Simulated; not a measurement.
in.yaml

```yaml
crystal:
  periodic: [false, false, false]
  atoms:
    - {symbol: Al, position_ang: [0.000000, 0.000000, 0.000000]}
    - {symbol: O, position_ang: [0.000000, 0.000000, 1.784100]}
basis:
  gaussian: {orbitals: 6-31G}
total_charge: 1
magnetization: {spin_polarized: true, initial_magnetization: 2}
hamiltonian: {xc: {name: PBE}}
correlation: {method: rpa, electrons: outside_noble_gas}
```

```sh
$ dft run in.yaml --threads 1 --pin off --events-out ev --progress --plain --max-ram 2393MiB
```

The program prints:

```
213 factors; integrals over basis functions are off by at most 1.6e-4 eV
mean field evaluation 1: about -8608.9025 eV, gradient 5.8e1 eV
mean field evaluation 2: about -8608.8717 eV, gradient 5.9e1 eV
mean field evaluation 4: about -8621.6894 eV, gradient 2.3e1 eV
mean field evaluation 8: about -8625.7991 eV, gradient 5.1e-2 eV
mean field evaluation 16: about -8625.7691 eV, gradient 2.4e-5 eV
mean field evaluation 32: about -8625.7687 eV, gradient 2.8e-1 eV
mean field evaluation 64: about -8537.7485 eV, gradient 4.0e1 eV
mean field -8625.76909382 eV, -316.9911674417 hartree, gradient 2.2e-6 eV, S^2 2.004158; 4 other end points of the search recorded, 0 dependent functions left out
6 core orbitals not correlated: weight in the atoms' cores, before any rotation towards them, 1.000 or more for the frozen orbitals, at most 0.000 for the correlated occupied ones
reference -8609.15803677 eV, -316.3807223544 hartree; 5, 3 occupied and 11, 13 virtual orbitals, 213 factors
Total energy: -8614.73683880 eV, -316.5857395475 hartree
```

Ran on 1 thread of Intel Xeon, shared host: 3.2 s wall, 0.16 GiB peak host memory.
